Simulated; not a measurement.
Family: fullerene cages with the fewest fused pentagons. Isolated molecules, 0 K electronic values unless said otherwise. Each species was relaxed from one start; no search for lower structures was made at this level. Strings in code marks are SMILES.

The HOMO–LUMO gap from two functionals at the same geometries (GFN2-xTB), both: PBE-D3(BJ)/def2-SVP and B3LYP-D3(BJ)/def2-SVP. B3LYP has the VWN-RPA correlation part, as in Gaussian.

```csv
species,PBE-D3(BJ)/def2-SVP (eV),B3LYP-D3(BJ)/def2-SVP (eV)
C20 fullerene with 30 fused pentagon pairs (ring spiral 1 2 3 4 5 6 7 8 9 10 11 12) `C12=C3C4=C5C6=C3C3=C1C1=C7C2=C4C2=C7C4=C1C3=C6C4=C52`,0.53,1.67
C32 fullerene with 15 fused pentagon pairs (ring spiral 1 2 3 5 7 9 10 12 14 16 17 18) `c12c3c4c5c1c1c6c2c2c3c3c7c8c9c%10c%11c%12c%13c%10c%10c9c3c4c%10c5c%13c1c%12c6c(c%118)c27`,1.38,2.44
C40 fullerene with 10 fused pentagon pairs (ring spiral 1 2 4 7 9 11 13 15 17 19 20 22),0.83,1.87
C44 fullerene with 8 fused pentagon pairs (ring spiral 1 2 4 7 9 12 13 16 18 21 23 24),0.76,1.76
```

Over these rows, drawn at random from the members with no instability flagged (it was tested for open shells, ions and some series alone), PBE minus B3LYP-D3(BJ): mean -1.06 eV, from -1.14 eV to -1.01 eV.
